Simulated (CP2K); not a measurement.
# [NO2]+ (SMILES O=[N+]=O) at PBE0/TZV2P-MOLOPT-PBE0-GTH (core potential)

What is the vertical singlet–triplet gap of [NO2]+ at PBE0/TZV2P-MOLOPT-PBE0-GTH (core potential)? 

The results are computed with CP2K 2026.2.

4 further runs of the same task are left out: 2 that didn't finish, 2 set aside as unsound or not needed.

### Step 1. The structure to begin with

The species is [NO2]+ (3 atoms), meant as a singlet with charge +1. SMILES: `O=[N+]=O`. Geometry: relaxed at PBE0-D4/def2-TZVP.

Bond lengths: O1–N2 1.110 Å, N2–O3 1.110 Å. Angles: O1–N2–O3 180.0°.

### Step 2. The energy at PBE0/TZV2P-MOLOPT-PBE0-GTH (core potential)

File mol.inp:

```
&GLOBAL
 PROJECT mol
 RUN_TYPE ENERGY
 PRINT_LEVEL MEDIUM
&END GLOBAL
&FORCE_EVAL
 METHOD QUICKSTEP
 &DFT
  BASIS_SET_FILE_NAME BASIS_MOLOPT_UZH
  BASIS_SET_FILE_NAME BASIS_ADMM_UZH
  POTENTIAL_FILE_NAME POTENTIAL_UZH
  CHARGE 1
  MULTIPLICITY 1
  &QS
   METHOD GPW
   EPS_DEFAULT 1.0E-10
  &END QS
  ! real-space grids
  &MGRID
   CUTOFF 400
   REL_CUTOFF 50
   NGRIDS 4
  &END MGRID
  &POISSON
   PERIODIC NONE
   POISSON_SOLVER MULTIPOLE
  &END POISSON
  ! self-consistent field
  &SCF
   SCF_GUESS ATOMIC
   EPS_SCF 1.0E-06
   MAX_SCF 100
   ADDED_MOS 5
   &DIAGONALIZATION
    ALGORITHM STANDARD
   &END DIAGONALIZATION
   &MIXING
    METHOD DIRECT_P_MIXING
    ALPHA 0.4
   &END MIXING
  &END SCF
  ! exchange and correlation
  &XC
   &XC_FUNCTIONAL
    &PBE
     SCALE_X 0.75
     SCALE_C 1.0
    &END PBE
   &END XC_FUNCTIONAL
   &HF
    FRACTION 0.25
    &SCREENING
     EPS_SCHWARZ 1.0E-09
     SCREEN_ON_INITIAL_P F
    &END SCREENING
    &INTERACTION_POTENTIAL
     POTENTIAL_TYPE COULOMB
    &END INTERACTION_POTENTIAL
    &MEMORY
     MAX_MEMORY 1050
    &END MEMORY
   &END HF
  &END XC
  &AUXILIARY_DENSITY_MATRIX_METHOD
   ADMM_TYPE ADMMS
   EXCH_CORRECTION_FUNC PBEX
  &END AUXILIARY_DENSITY_MATRIX_METHOD
  &PRINT
   &MOMENTS
    PERIODIC F
    REFERENCE COM
    MAX_MOMENT 1
   &END MOMENTS
   &MO ON
    ENERGIES T
    OCCUPATION_NUMBERS T
    NDIGITS 6
    &EACH
     QS_SCF 0
    &END EACH
    ADD_LAST NUMERIC
   &END MO
   &HIRSHFELD OFF
   &END HIRSHFELD
  &END PRINT
 &END DFT
 &SUBSYS
  &CELL
   ABC [angstrom] 8.1 8.9 7.4
   PERIODIC NONE
  &END CELL
  &COORD
   UNIT bohr
   O     -1.0827753     1.7518139    -0.3960488
   N     -0.0000189    -0.0000189     0.0000000
   O      1.0827942    -1.7517950     0.3960488
  &END COORD
  &TOPOLOGY
   &CENTER_COORDINATES
   &END CENTER_COORDINATES
  &END TOPOLOGY
  &KIND O
   BASIS_SET ORB TZV2P-MOLOPT-PBE0-GTH-q6
   BASIS_SET AUX_FIT admm-tzp-q6
   POTENTIAL GTH-PBE0-q6
  &END KIND
  &KIND N
   BASIS_SET ORB TZV2P-MOLOPT-PBE0-GTH-q5
   BASIS_SET AUX_FIT admm-tzp-q5
   POTENTIAL GTH-PBE0-q5
  &END KIND
 &END SUBSYS
&END FORCE_EVAL
```

Run with:

```sh
$ OMP_NUM_THREADS=1 cp2k.psmp -i mol.inp > mol.out 2>&1
```

Log, cut to the lines that bear on the results:

```text
CP2K| version string:                                       CP2K version 2026.2
[...]
 GLOBAL| Method name                                                        CP2K
[...]
 GLOBAL| Run type                                                         ENERGY
[...]
 DFT| Spin restricted Kohn-Sham (RKS) calculation                            RKS
 DFT| Multiplicity                                                             1
[...]
 DFT| Charge                                                                   1
[...]
 FUNCTIONAL| PBE:
 QS| Method:                                                                 GPW
[...]
 QS| Density cutoff [a.u.]:                                                200.0
[...]
 QS| Relative density cutoff [a.u.]:                                        25.0
[...]
                             - Atoms:                                          3
[...]
                             - Spherical basis functions:                     87
[...]
 Number of electrons:                                                         16
[...]
     1 P_Mix/Diag. 0.40E+00    1.4     1.28468705       -38.3877295105 -3.84E+01
[...]
    15 DIIS/Diag.  0.11E-05    1.0     0.00000055       -41.4609642487 -3.04E-11
  *** SCF run converged in    15 steps ***
[...]
  Overlap energy of the core charge distribution:               0.00000071180087
  Self energy of the core charge distribution:               -107.15447610173027
  Core Hamiltonian energy:                                     30.14101294602189
  Hartree energy:                                              44.54888555446592
  Exchange-correlation energy:                                 -6.92532026764035
  Hartree-Fock Exchange energy:                                -2.07106709165307
  Total energy:                                               -41.46096424873502
[...]
                     Mulliken Population Analysis
 #  Atom  Element  Kind  Atomic population                           Net charge
       1     O        1          5.716487                              0.283513
       2     N        2          4.567035                              0.432965
       3     O        1          5.716478                              0.283522
 # Total charge                             16.000000                  1.000000
[...]
  Dipole moment [Debye]
    X= -0.2492389E-05 Y= -0.5400390E-04 Z=  0.7302158E-05  Total=      0.0000546
 ENERGY| Total FORCE_EVAL ( QS ) energy [hartree]            -41.460964248735017
[...]
```

Run time: 17 s. Hardware: 1 thread of AMD EPYC 9R14 (Zen 4), shared host; peak memory 0.6 GiB.

### Step 3. The triplet, same level

File mol.inp:

```
&FORCE_EVAL
  METHOD Quickstep
  &DFT
    BASIS_SET_FILE_NAME BASIS_MOLOPT_UZH
    BASIS_SET_FILE_NAME BASIS_ADMM_UZH
    POTENTIAL_FILE_NAME POTENTIAL_UZH
    CHARGE 1
    MULTIPLICITY 3
    UNRESTRICTED_KOHN_SHAM T
    ! Quickstep
    &QS
      METHOD GPW
      EPS_DEFAULT 1.0E-10
    &END
    &MGRID
      CUTOFF 400
      REL_CUTOFF 50
      NGRIDS 4
    &END
    &POISSON
      PERIODIC NONE
      POISSON_SOLVER MULTIPOLE
    &END
    ! self-consistent field
    &SCF
      SCF_GUESS ATOMIC
      EPS_SCF 1.0E-06
      MAX_SCF 50
      &OT ON
        MINIMIZER CG
        PRECONDITIONER FULL_SINGLE_INVERSE
      &END
      &OUTER_SCF
        EPS_SCF 1.0E-06
        MAX_SCF 10
      &END
    &END
    ! exchange and correlation
    &XC
      &XC_FUNCTIONAL
        &PBE
          SCALE_X 0.75
          SCALE_C 1.0
        &END
      &END
      ! exact exchange
      &HF
        FRACTION 0.25
        &SCREENING
          EPS_SCHWARZ 1.0E-09
          SCREEN_ON_INITIAL_P F
        &END
        &INTERACTION_POTENTIAL
          POTENTIAL_TYPE COULOMB
        &END
        &MEMORY
          MAX_MEMORY 1050
        &END
      &END
    &END
    &AUXILIARY_DENSITY_MATRIX_METHOD
      ADMM_TYPE ADMMS
      EXCH_CORRECTION_FUNC PBEX
    &END
    ! extra output
    &PRINT
      &MOMENTS
        PERIODIC F
        REFERENCE COM
        MAX_MOMENT 1
      &END
      &MO_CUBES
        NLUMO 3
        NHOMO -1
        WRITE_CUBE F
      &END
      &HIRSHFELD OFF
      &END
    &END
  &END
  &SUBSYS
    ! vacuum box
    &CELL
      ABC [angstrom] 8.1 8.9 7.4
      PERIODIC NONE
    &END
    &COORD
      O     -0.572980     0.927020    -0.209580
      N     -0.000010    -0.000010     0.000000
      O      0.572990    -0.927010     0.209580
    &END
    &TOPOLOGY
      &CENTER_COORDINATES
      &END
    &END
    &KIND O
      BASIS_SET ORB TZV2P-MOLOPT-PBE0-GTH-q6
      BASIS_SET AUX_FIT admm-tzp-q6
      POTENTIAL GTH-PBE0-q6
    &END
    &KIND N
      BASIS_SET ORB TZV2P-MOLOPT-PBE0-GTH-q5
      BASIS_SET AUX_FIT admm-tzp-q5
      POTENTIAL GTH-PBE0-q5
    &END
  &END
&END

&GLOBAL
  PROJECT mol
  RUN_TYPE ENERGY
  PRINT_LEVEL MEDIUM
&END
```

Run with:

```sh
$ OMP_NUM_THREADS=1 cp2k.psmp -i mol.inp -o mol.out
```

Log, cut to the lines that bear on the results:

```text
CP2K| version string:                                       CP2K version 2026.2
[...]
 GLOBAL| Method name                                                        CP2K
[...]
 GLOBAL| Run type                                                         ENERGY
[...]
 DFT| Spin unrestricted (spin-polarized) Kohn-Sham calculation               UKS
 DFT| Multiplicity                                                             3
[...]
 DFT| Charge                                                                   1
[...]
 FUNCTIONAL| PBE:
 QS| Method:                                                                 GPW
[...]
 QS| Density cutoff [a.u.]:                                                200.0
[...]
 QS| Relative density cutoff [a.u.]:                                        25.0
[...]
                             - Atoms:                                          3
[...]
                             - Spherical basis functions:                     87
[...]
 Number of electrons:                                                          9
[...]
     1 OT CG       0.80E-01    3.1     0.12319627       -38.3777072167 -3.84E+01
[...]
    42 OT CG       0.27E+00    2.4     0.00000092       -41.2383614513 -3.07E-10
  *** SCF run converged in    42 steps ***
[...]
  Overlap energy of the core charge distribution:               0.00000071180079
  Self energy of the core charge distribution:               -107.15447610173027
  Core Hamiltonian energy:                                     30.77425247118937
  Hartree energy:                                              44.23815674808507
  Exchange-correlation energy:                                 -6.99305175052517
  Hartree-Fock Exchange energy:                                -2.10324353014516
  Total energy:                                               -41.23836145132536
[...]
                     Mulliken Population Analysis
 #  Atom  Element  Kind  Atomic population (alpha,beta) Net charge  Spin moment
       1     O        1         3.205596     2.427048     0.367356     0.778547
       2     N        2         2.588820     2.145884     0.265296     0.442936
       3     O        1         3.205584     2.427068     0.367348     0.778516
 # Total charge and spin        9.000000     7.000000     1.000000     2.000000
[...]
 HOMO - LUMO gap [eV] :    4.547695
 ENERGY| Total FORCE_EVAL ( QS ) energy [hartree]            -41.238361451325360
[...]
```

It took 10 min on 1 thread of AMD EPYC 9R14 (Zen 4), shared host; peak memory 0.76 GiB.

### Step 4. What came out

At PBE0/TZV2P-MOLOPT-PBE0-GTH (core potential):

| quantity | value |
| --- | --- |
| singlet: total energy | -41.46096 Eh |
| singlet: HOMO energy | -21.08 eV |
| singlet: LUMO energy | -10.77 eV |
| singlet: HOMO–LUMO gap | 10.31 eV |
| triplet: total energy | -41.23836 Eh |
| triplet: HOMO energy (highest over α and β) | -14.59 eV |
| triplet: ⟨S²⟩ | 2.006 |
| vertical energy of the triplet above the singlet | 6.057 eV |

At this shape the triplet lies 6.06 eV (584 kJ/mol) above the singlet.
